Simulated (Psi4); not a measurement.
# H2S (hydrogen sulfide) at HF/def2-SVP (density fitting with cc-pvqz-jkfit, sweep point 5)

Aim: the vertical ionisation energy of H2S (hydrogen sulfide) at HF/def2-SVP (density fitting with cc-pvqz-jkfit, sweep point 5), from 2 runs. The job is set up through a Python script.

The results are computed with Psi4 1.11.

2 further runs of the same task are left out: 2 set aside as unsound or not needed.

## (1) The structure to begin with

The species is H2S (3 atoms), meant as a singlet with charge 0. As SMILES, `S`. The shape is that of a PBE0-D4/def2-TZVP optimisation.

Bond lengths: S1–H2 1.341 Å, S1–H3 1.341 Å. Angles: H2–S1–H3 92.3°.

## (2) A single-point energy at HF/def2-SVP (density fitting with cc-pvqz-jkfit, sweep point 5)

The input, h2s.py:

```python
import psi4

psi4.set_memory('1600 MB')
psi4.set_num_threads(1)
psi4.set_output_file('psi4.out', False)

m = psi4.geometry("""
0 1
S      0.495500    -0.280600     0.243900
H      0.097900     0.997700     0.162400
H     -0.593400    -0.717100    -0.406300
units angstrom
symmetry c1
""")

psi4.set_options(dict(basis='def2-SVP', puream=True, scf_type='df', df_basis_scf='cc-pvqz-jkfit'))

E = psi4.energy('scf', molecule=m)
print(f'total energy {E:.8f} hartree = {E * 27.211386:.5f} eV')
```

The run is started by

```bash
$ python h2s.py
```

psi4.out:

```text
[...]
  Running in c1 symmetry.
[...]
  Nuclear repulsion =   12.899079478906824
[...]
  Multiplicity = 1
[...]
  Nalpha       = 9
  Nbeta        = 9
[...]
    Number of basis functions: 28
[...]
   @DF-RHF iter   1:  -398.53569132211317   -2.29254e-01   6.68961e-03 DIIS/ADIIS
[...]
   @DF-RHF iter   7:  -398.56703814441192   -4.85738e-09   3.09579e-07 DIIS
[...]
    Orbital Energies [Eh]
    ---------------------
    Doubly Occupied:
       1A    -91.924509     2A     -8.958686     3A     -6.646715
       4A     -6.645621     5A     -6.643228     6A     -0.972751
       7A     -0.582897     8A     -0.492768     9A     -0.378495
[...]
  @DF-RHF Final Energy:  -398.56703814441192
   => Energetics <=
    Nuclear Repulsion Energy =             12.8990794789068239
    One-Electron Energy =                -576.4409118583500913
    Two-Electron Energy =                 164.9747942350313110
    Total Energy =                       -398.5670381444119243
[...]
 Multipole Moments:
 ------------------------------------------------------------------------------------
     Multipole            Electronic (a.u.)      Nuclear  (a.u.)        Total (a.u.)
 ------------------------------------------------------------------------------------
 L = 1.  Multiply by 2.5417464519 to convert [e a0] to [Debye]
 Dipole X            :          0.9905490           -1.4581145           -0.4675655
 Dipole Y            :         -0.5060983            0.7450325            0.2389342
 Dipole Z            :         -0.0000000            0.0000000           -0.0000000
 Magnitude           :                                                    0.5250782
[...]
```

Standard output:

```text
total energy -398.56703814 hartree = -10845.56152 eV
```

Wall time 2 s (1 thread of Intel Xeon Platinum 8488C (Sapphire Rapids), shared host); peak memory 0.19 GiB.

## (3) The doublet cation

The input, run.py:

```python
import psi4

psi4.set_memory('1600 MB')
psi4.set_num_threads(1)
psi4.core.set_output_file('run.log', False)

m = psi4.geometry("""
1 2
S      0.495500    -0.280600     0.243900
H      0.097900     0.997700     0.162400
H     -0.593400    -0.717100    -0.406300
symmetry c1
""")

psi4.set_options({
    'basis': 'def2-SVP',
    'reference': 'uhf',
    'puream': True,
    'scf_type': 'df',
    'df_basis_scf': 'cc-pvqz-jkfit',
    'maxiter': 150,
})

E = psi4.energy("scf", molecule=m)
print(f'total energy {E:.8f} hartree = {E * 27.211386:.5f} eV')
```

The run is started by

```bash
$ python run.py
```

run.log:

```text
[...]
  Running in c1 symmetry.
[...]
  Nuclear repulsion =   12.899079478906824
[...]
  Multiplicity = 2
[...]
  Nalpha       = 9
  Nbeta        = 8
[...]
    Number of basis functions: 28
[...]
   @DF-UHF iter   1:  -398.18878594690358    1.17651e-01   7.59319e-03 ADIIS/DIIS
[...]
   @DF-UHF iter   9:  -398.22873754988836   -1.34645e-08   3.95377e-07 DIIS
[...]
   @S^2 Observed:                7.611723163E-01
[...]
    Orbital Energies [Eh]
    ---------------------
    Alpha Occupied:
       1A    -92.335864     2A     -9.368104     3A     -7.069803
       4A     -7.050791     5A     -7.049026     6A     -1.371001
       7A     -0.926102     8A     -0.847243     9A     -0.806873
    Alpha Virtual:
      10A     -0.109637    11A     -0.100153    12A      0.199047
      13A      0.236074    14A      0.314905    15A      0.453073
      16A      0.454998    17A      0.465100    18A      0.548164
      19A      0.639048    20A      0.677728    21A      0.852202
      22A      0.979865    23A      1.435893    24A      1.450013
      25A      1.555741    26A      1.639628    27A      2.149486
[...]
  @DF-UHF Final Energy:  -398.22873754988836
   => Energetics <=
    Nuclear Repulsion Energy =             12.8990794789068239
    One-Electron Energy =                -569.6183289675129799
    Two-Electron Energy =                 158.4905119387177876
    Total Energy =                       -398.2287375498883648
  UHF NO Occupations:
  HONO-2 :    7  A 1.9992453
  HONO-1 :    8  A 1.9954019
[...]
 Multipole Moments:
 ------------------------------------------------------------------------------------
     Multipole            Electronic (a.u.)      Nuclear  (a.u.)        Total (a.u.)
 ------------------------------------------------------------------------------------
 L = 1.  Multiply by 2.5417464519 to convert [e a0] to [Debye]
 Dipole X            :          0.7761731           -1.4581145           -0.6819414
 Dipole Y            :         -0.3965995            0.7450325            0.3484330
 Dipole Z            :         -0.0000000            0.0000000           -0.0000000
 Magnitude           :                                                    0.7658000
[...]
```

The script printed:

```text
total energy -398.22873755 hartree = -10836.35589 eV
```

Wall time 1.8 s (1 thread of Intel Xeon Platinum 8488C (Sapphire Rapids), shared host); peak memory 0.18 GiB.

## (4) Results

At HF/def2-SVP (density fitting with cc-pvqz-jkfit, sweep point 5):

| quantity | value |
| --- | --- |
| singlet H2S: total energy | -398.56704 Eh |
| singlet H2S: dipole moment | 1.33 D |
| singlet H2S: HOMO energy | -10.30 eV |
| singlet H2S: LUMO energy | 4.67 eV |
| singlet H2S: HOMO–LUMO gap | 14.97 eV |
| doublet cation: total energy | -398.22874 Eh |
| doublet cation: HOMO energy (highest over α and β) | -21.96 eV |
| doublet cation: LUMO energy (lowest over α and β) | -8.21 eV |
| doublet cation: ⟨S²⟩ | 0.761 |
| vertical ionisation energy (to the doublet cation) | 9.206 eV |

The vertical ionisation energy comes to 9.21 eV (212 kcal/mol). The negative HOMO energy of the first species, 10.30 eV, lies 1.09 eV above that difference.
